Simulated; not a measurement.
`C=C=CCF` + CH₃OH → `C=C=COC` + `CF`  (substitution at a C–C bond)

Program: an electronic-structure code. Geometries: PBE0-D4/def2-TZVP. ΔE: electronic, gas phase. CCSD(T)/CBS adds triple-zeta CCSD(T) − MP2 to the extrapolated MP2 energy (def2 sets, frozen cores). This one scheme is used for every species. Each species was taken in one conformer, which may not be the lowest.

`C=C=CCF`:

```xyz
10

C    -1.040    1.234    1.342
C    -0.153    0.523    0.714
C     0.725   -0.200    0.081
C     0.403   -0.967   -1.157
F     1.204   -0.542   -2.206
H    -1.182    2.284    1.111
H    -1.662    0.799    2.118
H     1.742   -0.269    0.459
H     0.602   -2.035   -1.017
H    -0.641   -0.827   -1.444
```

CH₃OH:

Z-matrix (Å, degrees):
```
C
O 1 1.409
H 1 1.097 2 112.4
H 1 1.090 2 107.0 3 -118.5
H 1 1.097 2 112.4 3 123.0
H 2 0.959 1 108.5 3 -61.6
```

`C=C=COC`:

```xyz
11

C    -0.404    1.449   -1.412
C     0.001    1.032   -0.248
C     0.418    0.665    0.937
O     0.487   -0.595    1.425
C     0.056   -1.602    0.538
H     0.280    1.553   -2.251
H    -1.443    1.713   -1.595
H     0.762    1.396    1.661
H     0.169   -2.549    1.063
H     0.664   -1.607   -0.373
H    -0.992   -1.454    0.257
```

`CF`:

Cartesian coordinates in Å:
```
C 0.033 -0.041 0.030
F -0.711 0.891 -0.657
H -0.623 -0.592 0.708
H 0.810 0.472 0.602
H 0.491 -0.730 -0.683
```

```
  species  HF/def2-QZVPP energy (Eh)
`C=C=CCF`                 -253.86542
    CH₃OH                 -115.10098
`C=C=COC`                 -229.84220
     `CF`                 -139.10888
```

**Question.** Work out ΔE.

**Answer.** ΔE = (-229.84220) + (-139.10888) − (-253.86542) − (-115.10098) = 0.01532 Eh = +0.42 eV. CCSD(T)/CBS gives +0.40 eV.

Largest T1 diagnostic among the species: 0.013.

From PBE to PBE0 (25 % exact exchange), in def2-TZVPP and without D4, ΔE moves by +0.04 eV. In def2-TZVPP, CCSD(T) changes the Hartree–Fock value by −0.05 eV (the triples alone add −0.03 eV) and MP2 changes it by −0.04 eV.

Wall times of runs on species here (5 to 11 atoms): PBE0-D4/def2-TZVPP single point (4 runs), 0.55 to 2.4 s each on 2 to 4 threads; PBE0-D4/def2-TZVP relaxation (4 runs), 4.2 to 36 s each on 2 to 4 threads; MP2/def2-QZVPP single point (2 runs), 19 to 24 s each on 4 threads; PBE0-D4/def2-TZVP vibrational analysis (3 runs), 7.5 s to 1.7 min each on 2 to 4 threads; CCSD(T)/def2-QZVPP single point (2 runs), 16 to 87 s each on 2 threads; CCSD(T)/def2-TZVPP single point (4 runs), 1.5 s to 2 min each on 2 to 4 threads. The processor was AMD EPYC 7R43 (where recorded). Some hosts were shared, so the times are rough. The program was a development build.
